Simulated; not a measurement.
Two structures of C2H5FOS, closed shell, reached by relaxing down either side of one saddle point (PBE0-D4/def2-TZVP). Energies are electronic, without zero-point energy. Program: an electronic-structure code. Basis: def2-TZVPP and def2-QZVPP. Cores are frozen in the correlated methods. Extrapolation: Hartree–Fock as exp(−7.88 √X), correlation as X^−2.97. First:

H1  (0.641, 0.071, 1.439)
C2  (0.717, -0.602, 0.585)
C3  (-0.357, -0.272, -0.404)
S4  (-1.000, -1.671, -1.263)
O5  (-0.746, 0.853, -0.625)
H6  (-0.110, 2.041, 0.332)
F7  (0.319, 2.595, 0.967)
H8  (0.678, -1.643, 0.904)
H9  (1.683, -0.421, 0.105)
H10  (-1.827, -0.950, -2.039)
(Å)

Second:

| atom | x (Å) | y (Å) | z (Å) |
| --- | --- | --- | --- |
| H1 | 0.1085 | 0.7908 | 1.5157 |
| C2 | 0.8650 | -0.6824 | 0.3367 |
| C3 | -0.0918 | -0.3518 | -0.5460 |
| S4 | -1.2587 | -1.5275 | -1.1080 |
| O5 | -0.2405 | 0.8548 | -1.1149 |
| H6 | 0.1923 | 1.5199 | -0.5608 |
| F7 | 0.0204 | 1.7189 | 1.6442 |
| H8 | 0.8791 | -1.6669 | 0.7810 |
| H9 | 1.7188 | -0.0329 | 0.4943 |
| H10 | -2.1932 | -0.6227 | -1.4419 |

(1) Which bonds change from the first to the second?

(2) Give the saddle point's structure and its height above each. (An estimate is asked for; the value comes from the calculation.)

The T1 diagnostic stays at or below 0.017.

Results:

(1) C₂H₄OS ([CH3][C]([O])[SH]) + HF → C₂H₄OS (C=C(O)S) + HF; bonds formed: H1–F7, O5–H6; bonds broken: H1–C2, H6–F7.

(2) The calculation gives: 176.2 kJ/mol above the first and 77.9 kJ/mol above the second (CCSD(T) at an estimated basis limit (MP2 extrapolated from triple and quadruple zeta, plus CCSD(T) − MP2 in triple zeta)).
H1  (0.431, 0.577, 1.247)
C2  (0.740, -0.550, 0.543)
C3  (-0.188, -0.283, -0.480)
S4  (-1.158, -1.542, -1.157)
O5  (-0.409, 0.922, -0.878)
H6  (-0.095, 1.526, -0.071)
F7  (0.229, 1.763, 1.265)
H8  (0.745, -1.552, 0.954)
H9  (1.733, -0.141, 0.349)
H10  (-2.028, -0.720, -1.772)
(Å)

Labels in which every atom is bracketed show which atoms are joined, not bond orders.

For scale, one of the runs: CCSD(T)/def2-TZVPP, 236 basis functions, launched by `dft run in.yaml --threads 4 --pin off --events-out ev --progress --plain --max-ram 9574MiB`. The run took 85 s on 4 CPU threads of a Oxide Virtual Turin-like (shared host), with 4.6 GiB of host memory at its peak.
